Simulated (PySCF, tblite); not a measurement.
# C4H6O2: protonation, part 2 of 2

tblite 0.8.0 and PySCF 2.14.0. Atoms count from 0.

## (11) Single point (C₄H₇O₂+): wB97X-D3(BJ)/def2-TZVP

Geometry: PBE0-D3(BJ)/def2-SVP.

Job settings and geometry (Å):

```
{"job": {"kind": "sp", "xc": "wB97X", "basis": "def2-TZVP", "d3": "d3bj", "grid": 2}, "charge": 1, "multiplicity": 1}
O      2.109805    -0.997518    -1.016224
C      1.255767    -0.292827    -0.360551
O      1.742370     0.571495     0.451394
C     -0.161996    -0.424533    -0.493755
C     -1.032928     0.837651    -0.339308
C     -1.044720    -0.146681     0.738692
H      2.718236     0.579573     0.459236
H     -0.494054    -1.191912    -1.196980
H     -1.868202     0.880117    -1.042833
H     -0.495694     1.778014    -0.191562
H     -0.513233     0.080908     1.666254
H     -1.888955    -0.833739     0.835969
H      1.708101    -1.642182    -1.623102
```

The program printed:

```text
coarse grid: 10856 points
cycle   1  E = -306.9130185537  dE =  1.735e+00  |g| = 7.849e-01  |ddm| = 2.608e+00
cycle   2  E = -306.9332344025  dE = -2.022e-02  |g| = 8.058e-01  |ddm| = 9.398e-01
cycle   3  E = -307.0406074945  dE = -1.074e-01  |g| = 6.340e-02  |ddm| = 4.011e-01
cycle   4  E = -307.0413678487  dE = -7.604e-04  |g| = 2.203e-02  |ddm| = 7.296e-02
cycle   5  E = -307.0414638381  dE = -9.599e-05  |g| = 6.315e-03  |ddm| = 2.748e-02
cycle   6  E = -307.0414731911  dE = -9.353e-06  |g| = 1.537e-03  |ddm| = 8.164e-03
final grid: 104856 points
cycle   7  E = -307.0314425483  dE = -5.302e-05  |g| = 4.758e-03  |ddm| = 3.416e-02
cycle   8  E = -307.0314433551  dE = -8.067e-07  |g| = 4.408e-03  |ddm| = 5.003e-03
cycle   9  E = -307.0314467297  dE = -3.375e-06  |g| = 4.055e-04  |ddm| = 2.492e-03
cycle  10  E = -307.0314467573  dE = -2.758e-08  |g| = 2.111e-04  |ddm| = 4.297e-04
cycle  11  E = -307.0314467677  dE = -1.040e-08  |g| = 3.760e-05  |ddm| = 1.621e-04
cycle  12  E = -307.0314467682  dE = -4.817e-10  |g| = 1.550e-05  |ddm| = 7.046e-05
converged SCF energy = -307.0314467682
```

It took 12 s on 1 thread of Arm Neoverse V1, shared host; peak memory 0.77 GiB.

## (12) Single point (C4H6O2): wB97X-D3(BJ)/def2-TZVP in methanol

Geometry: PBE0-D3(BJ)/def2-SVP.

Job settings and geometry (Å):

```
{"job": {"kind": "sp", "xc": "wB97X", "basis": "def2-TZVP", "d3": "d3bj", "grid": 2, "solvent": "methanol"}, "charge": 0, "multiplicity": 1}
O      1.991583    -1.093025    -1.079718
C      1.257210    -0.413376    -0.410786
O      1.720835     0.499398     0.462588
C     -0.221077    -0.478970    -0.448060
C     -1.041815     0.778910    -0.281949
C     -1.023695    -0.230854     0.807566
H      2.687289     0.457288     0.408950
H     -0.577659    -1.236771    -1.147289
H     -1.933049     0.865690    -0.907419
H     -0.492990     1.709921    -0.125392
H     -0.460225     0.006237     1.712372
H     -1.901849    -0.862289     0.959868
```

The program printed:

```text
final grid: 99480 points
cycle   1  E = -306.7133817468  dE = -9.665e-04  |g| = 2.965e-02  |ddm| = 2.485e-01
cycle   2  E = -306.7134124254  dE = -3.068e-05  |g| = 3.255e-02  |ddm| = 4.973e-02
cycle   3  E = -306.7135862302  dE = -1.738e-04  |g| = 4.528e-03  |ddm| = 2.525e-02
cycle   4  E = -306.7135945172  dE = -8.287e-06  |g| = 1.764e-03  |ddm| = 1.099e-02
cycle   5  E = -306.7135956424  dE = -1.125e-06  |g| = 5.634e-04  |ddm| = 4.182e-03
cycle   6  E = -306.7135957379  dE = -9.556e-08  |g| = 1.857e-04  |ddm| = 1.257e-03
cycle   7  E = -306.7135957534  dE = -1.547e-08  |g| = 7.404e-05  |ddm| = 6.840e-04
cycle   8  E = -306.7135957557  dE = -2.323e-09  |g| = 1.340e-05  |ddm| = 2.849e-04
converged SCF energy = -306.7135957557
```

It took 11 s on 1 thread of Arm Neoverse V1, shared host; peak memory 0.8 GiB.

## (13) Single point (C₄H₇O₂+): wB97X-D3(BJ)/def2-TZVP in methanol

Geometry: PBE0-D3(BJ)/def2-SVP.

Job settings and geometry (Å):

```
{"job": {"kind": "sp", "xc": "wB97X", "basis": "def2-TZVP", "d3": "d3bj", "grid": 2, "solvent": "methanol"}, "charge": 1, "multiplicity": 1}
O      2.109805    -0.997518    -1.016224
C      1.255767    -0.292827    -0.360551
O      1.742370     0.571495     0.451394
C     -0.161996    -0.424533    -0.493755
C     -1.032928     0.837651    -0.339308
C     -1.044720    -0.146681     0.738692
H      2.718236     0.579573     0.459236
H     -0.494054    -1.191912    -1.196980
H     -1.868202     0.880117    -1.042833
H     -0.495694     1.778014    -0.191562
H     -0.513233     0.080908     1.666254
H     -1.888955    -0.833739     0.835969
H      1.708101    -1.642182    -1.623102
```

The program printed:

```text
final grid: 104856 points
cycle   1  E = -307.1286204376  dE = -1.328e-03  |g| = 2.133e-02  |ddm| = 2.436e-01
cycle   2  E = -307.1287427097  dE = -1.223e-04  |g| = 1.658e-02  |ddm| = 5.758e-02
cycle   3  E = -307.1288016911  dE = -5.898e-05  |g| = 3.985e-03  |ddm| = 1.397e-02
cycle   4  E = -307.1288104855  dE = -8.794e-06  |g| = 1.851e-03  |ddm| = 1.267e-02
cycle   5  E = -307.1288117901  dE = -1.305e-06  |g| = 4.684e-04  |ddm| = 3.589e-03
cycle   6  E = -307.1288119486  dE = -1.585e-07  |g| = 2.049e-04  |ddm| = 1.021e-03
cycle   7  E = -307.1288119732  dE = -2.462e-08  |g| = 1.162e-04  |ddm| = 4.381e-04
cycle   8  E = -307.1288119777  dE = -4.480e-09  |g| = 1.493e-05  |ddm| = 1.939e-04
converged SCF energy = -307.1288119777
```

Run time: 14 s. Hardware: 1 thread of Arm Neoverse V1, shared host; peak memory 0.81 GiB.

## (14) Protonation: wB97X-D3(BJ)/def2-TZVP

This step combines the energies above: geometries from PBE0-D3(BJ)/def2-SVP, zero-point and thermal terms from PBE0-D3(BJ)/def2-SVP.

Job settings and geometry (Å):

```
{"job": {"kind": "pa", "geom": {"xc": "PBE0", "basis": "def2-SVP", "d3": "d3bj", "grid": 1}, "hess": 1, "level": {"xc": "wB97X", "basis": "def2-TZVP", "d3": "d3bj", "solvents": ["methanol"]}}, "charge": 0, "multiplicity": 1}
O      1.991583    -1.093025    -1.079718
C      1.257210    -0.413376    -0.410786
O      1.720835     0.499398     0.462588
C     -0.221077    -0.478970    -0.448060
C     -1.041815     0.778910    -0.281949
C     -1.023695    -0.230854     0.807566
H      2.687289     0.457288     0.408950
H     -0.577659    -1.236771    -1.147289
H     -1.933049     0.865690    -0.907419
H     -0.492990     1.709921    -0.125392
H     -0.460225     0.006237     1.712372
H     -1.901849    -0.862289     0.959868
```

Output (the driver's rows laid out field by field):

```text
protonation site by site, wB97X-D3(BJ)/def2-TZVP // PBE0-D3(BJ)/def2-SVP

row 1
  formula                 C4H7O2
  charge                  1
  multiplicity            1
  smiles                  OC(=[OH+])C1CC1
  kept                    yes
  pieces                  1
  point_group             Cs
  atom                    0
  element                 O
  electronic              862.85
  enthalpy                835.89
  free_energy             804.31
  solution                methanol 1031.61
  share_gas               1.0
  share_solution          methanol 1.0
```

It took 8.6 min on 1 thread of Arm Neoverse V1, shared host; peak memory 0.81 GiB.

Energy given off on adding a proton (kJ/mol, gas phase, 298 K for the thermal columns):

| site | product | electronic | enthalpy | free energy |
| --- | --- | --- | --- | --- |
| O0 | OC(=[OH+])C1CC1 | 862.9 | 835.9 | 804.3 |

Free energies in a continuum (kJ/mol, same sign; the bare proton is left unsolvated, so these are no solution acidities or basicities): methanol: O0 1031.6.

## (15) Results

This closing draws on all 2 parts.

```
                                          quantity                  value
         strongest single infrared mode (GFN2-xTB)  1776 cm⁻¹, 564 km/mol
                      zero-point energy (GFN2-xTB)          59.2 kcal/mol
                                       point group                     Cs
              rotational constants (main isotopes)   7.54, 2.79, 2.42 GHz
proton affinity (−ΔH), O0 (wB97X-D3(BJ)/def2-TZVP)           835.9 kJ/mol
```

**Reading.** No mode is imaginary among the 30: a minimum at this level. The strongest single mode, at 1776 cm⁻¹, moves mainly C1 and O0. Unscaled tight-binding wavenumbers are off by several per cent, some by more. Its intensities can rank the bands wrongly. Over 5 steps the energy fell by 0.026 eV; of the close pairs, C4–H9 changed most, 1.079 to 1.092 Å (PBE0/def2-SVP). The proton affinity (−ΔH) at O0 is 835.9 kJ/mol at wB97X-D3(BJ)/def2-TZVP; zero-point and thermal terms move it by -27.0 kJ/mol from the electronic value.
